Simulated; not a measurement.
Relaxation of C3H4F (8 atoms, charge 0, multiplicity 2), to a largest force component of 0.02 eV/Å in at most 50 steps.

Computed with UKS LDA/STO-3G.

```xyz
8
Properties=species:S:1:pos:R:3:forces:R:3
C -0.096 1.173 -0.974 0.73 3.90 -1.26
C -0.375 0.028 -0.501 -0.68 0.28 -1.21
C 0.254 -0.544 0.693 4.57 0.79 1.15
F -0.388 -1.561 1.194 -3.30 -4.37 2.05
H 0.037 2.183 -1.403 -0.10 -0.88 0.22
H -1.071 -0.604 -1.018 -1.08 -1.38 -0.52
H 0.421 0.200 1.506 0.12 0.93 -0.08
H 1.311 -0.931 0.447 -0.26 0.73 -0.34
```

Q: Where does it end, and by what steps?

A: The run converged. Limits of this set-up: minimal basis. After 12 steps the energy has fallen by 0.872 eV; H6 moved furthest, 0.60 Å.

| step | energy less start (eV) | largest force component (eV/Å) | accepted |
| --- | --- | --- | --- |
| 0 | 0.0000 | 4.575 | yes |
| 1 | -0.5507 | 1.553 | yes |
| 2 | -0.5971 | 0.786 | yes |
| 3 | -0.6058 | 0.419 | yes |
| 4 | -0.6824 | 0.516 | yes |
| 5 | -0.7583 | 1.043 | yes |
| 6 | -0.8236 | 1.440 | yes |
| 7 | -0.8398 | 0.542 | yes |
| 8 | -0.8637 | 0.459 | yes |
| 9 | -0.8703 | 0.135 | yes |
| 10 | -0.8714 | 0.113 | yes |
| 11 | -0.8710 | 0.091 | no |
| 12 | -0.8716 | 0.017 | yes |

```xyz
8
Properties=species:S:1:pos:R:3
C -0.180 1.403 -0.692
C -0.180 0.095 -0.548
C 0.315 -0.611 0.742
F -0.735 -1.246 1.409
H -0.477 2.102 -1.492
H -0.555 -0.595 -1.330
H 0.802 0.155 1.400
H 1.102 -1.360 0.455
```

Whether the end is a true minimum wasn't checked by a vibrational analysis.

Time of the run: 14 s on 1 thread of Arm Neoverse V2, with other jobs on the host, peak memory 0.1 GiB.
